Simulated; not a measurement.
Compare A (`C#CCCC`) with its isomer B (`CC#CCC`).

Gas-phase electronic energies from the program, PBE0-D4/def2-TZVP geometries. CBS: MP2 limit from def2 TZ/QZ plus the TZ coupled-cluster correction, frozen cores. DFT in def2-TZVPP. B3LYP here is the variant with VWN-RPA as its local correlation; programs differ in this. One conformer a species, not always the lowest.

Task: Which is lower in electronic energy at CCSD(T)/CBS, and by how much? (Estimate.)

Result: the program gave: B, by 4.0 kcal/mol.

Task: Give E(B) − E(A) in kcal/mol with r2SCAN-D4, BLYP-D4, LDA (SPW92), PBE0-D4, B3LYP, ωB97M-V, B2PLYP. (Best estimate.)

Result: the program gave: r2SCAN-D4 -5.7, BLYP-D4 -5.7, LDA (SPW92) -6.3, PBE0-D4 -6.0, B3LYP -6.2, ωB97M-V -4.6, B2PLYP -5.4. None reverses the order clearly.

Task: Does the order hold for the free energy at 298.15 K (harmonic terms from PBE0-D4)? (An estimate is asked.)

Result: Computed: Yes: G(B) − G(A) = -5.3 kcal/mol, for one conformer each. Modes under 60 cm⁻¹, often nearly free rotors, make the harmonic entropy too high.

Largest T1 diagnostic: 0.010.

Leaving LDA and LC-ωPBE aside and taking each functional with its dispersion term where it has one, the values, not all of them listed here, spread over 1.6 kcal/mol, from PBE-D4 to ωB97M-V. In def2-TZVPP, CCSD(T) changes the Hartree–Fock value by +1.4 kcal/mol (the triples alone add +0.1 kcal/mol) and MP2 changes it by +0.9 kcal/mol.

Wall times of runs on species here (13 atoms): BLYP-D4/def2-TZVPP single point (2 runs), 1.8 to 2.2 s each; PBE0-D4/def2-TZVPP single point (2 runs), 2.1 to 2.7 s each; wB97M-V/def2-TZVPP single point (2 runs), 7 to 11 s each; PBE0-D4/def2-TZVP vibrational analysis (2 runs), 2.6 to 2.7 min each. They ran on 4 threads of Arm Neoverse V1 or Intel Xeon Platinum 8488C. The hosts were shared, and the program was a development build.
